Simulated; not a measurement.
# NH (singlet): wave-function methods side by side at distance N1–H2 = 1.946 Å, aug-cc-pVDZ

The task here is to estimate one member of a computed series from the others.

Program: an electronic-structure code, Gaussian basis. Level of theory: aug-cc-pVDZ, core rule «outside noble gas», up to 1 orbitals frozen. These are calculated values, not measurements.

The runs, in order: UHF; CCSD(T) on RHF; CCSD(T) on UHF; BCCD(T) on RHF; CISD; CCSDT(Q) on RHF; CCSDT(Q) on UHF; CASSCF and MRCISD+Q, 2 electrons in 2 orbitals; CASSCF and NEVPT2, 2 electrons in 2 orbitals; CASSCF and MRCISD+Q, 6 electrons in 5 orbitals; CASSCF and NEVPT2, 6 electrons in 5 orbitals; Full CI; Full CI in the symmetry of the determinant.

24 further runs of the same task are left out: 5 for a known fault of the program, 15 that didn't finish, 4 set aside as unsound or not needed.

## What is computed

The geometry derives from a PBE0/def2-TZVP stationary point (not a proven minimum). One bond is set to the value named and the two fragments are kept rigid.

2 atoms, charge 0, spin multiplicity 1.

Atoms are counted from 1 here; the program's logs count them from 0.

No contacts short enough for the rule that draws bonds.

The first run:

File in.yaml:

```yaml
crystal:
  periodic: [false, false, false]
  atoms:
    - {symbol: N, position_ang: [0.000000, 0.000000, 0.000000]}
    - {symbol: H, position_ang: [0.000000, 0.000000, 1.946000]}
basis:
  gaussian: {orbitals: aug-cc-pVDZ}
magnetization: {spin_polarized: true, initial_magnetization: 0}
hamiltonian: {xc: hf}
output: {orbitals: {seedname: orbitals}}
```

Run with:

```bash
$ dft run in.yaml --threads 1 --pin off --events-out ev --progress --plain --max-ram 2393MiB
```

Among the steps run: UHF; CCSD(T) on RHF; CCSD(T) on UHF; BCCD(T) on RHF; CISD; CCSDT(Q) on RHF; CCSDT(Q) on UHF; CASSCF and MRCISD+Q, 2 electrons in 2 orbitals; CASSCF and NEVPT2, 2 electrons in 2 orbitals; CASSCF and MRCISD+Q, 6 electrons in 5 orbitals; CASSCF and NEVPT2, 6 electrons in 5 orbitals; Full CI; Full CI in the symmetry of the determinant.

One table of the session follows, with a row left open; its other results are not shown here.

It belongs to the step «Misses and costs». 

| method | from FCI (kcal/mol) |
| --- | --- |
| RHF | +143.72 |
| RMP2 | +45.34 |
| CISD | +25.34 |
| RCCSD | ? |
| RCCSD(T) | +5.87 |
| BCCD(T) | +5.97 |
| RCCSDT | +0.99 |
| RCCSDT(Q) | -0.32 |
| CASSCF valence | +70.21 |
| NEVPT2 valence | +15.66 |
| MRCISD valence | +2.87 |
| MRCISD+Q valence | -0.12 |
| FCI | 0 |

Estimate the missing values for RCCSD.

As computed: from FCI (kcal/mol): +14.19. In the column «from FCI (kcal/mol)» it lies between BCCD(T) (+5.97) and NEVPT2 valence (+15.66).

Left out of the table: CASSCF pair, NEVPT2 pair, MRCISD pair, MRCISD+Q pair (the active space lost an orbital or holds another state than full CI finds).

Limits of these values: The report flags that the cluster equations may have other roots. Left out of the table: UHF, UMP2, UCCSD, UCCSD(T), UCCSDT, UCCSDT(Q) (another determinant or state than the rows shown). The program flags RCCSDT(Q) as in doubt, so those rows may rest on another solution; read them beside their warnings. RCCSDT(Q), MRCISD+Q valence fall below full CI, which methods that aren't variational can do. Warnings in the runs' records: large orbital response.

Cost: 13 timed runs behind this (inputs of 2 atoms) took 0.18 to 37 s of wall time each (median 0.63 s), on one thread of Arm Neoverse V1. Of these: BCCD(T)/aug-cc-pVDZ, 0.6 s; CCSD(T)/aug-cc-pVDZ (2 runs), 0.75 to 4.2 s each; CCSDT(Q)/aug-cc-pVDZ (2 runs), 2.6 to 19 s each. The times give a sense of scale, and aren't a controlled comparison. The hosts were shared, so the times are rough. The program was a development build.
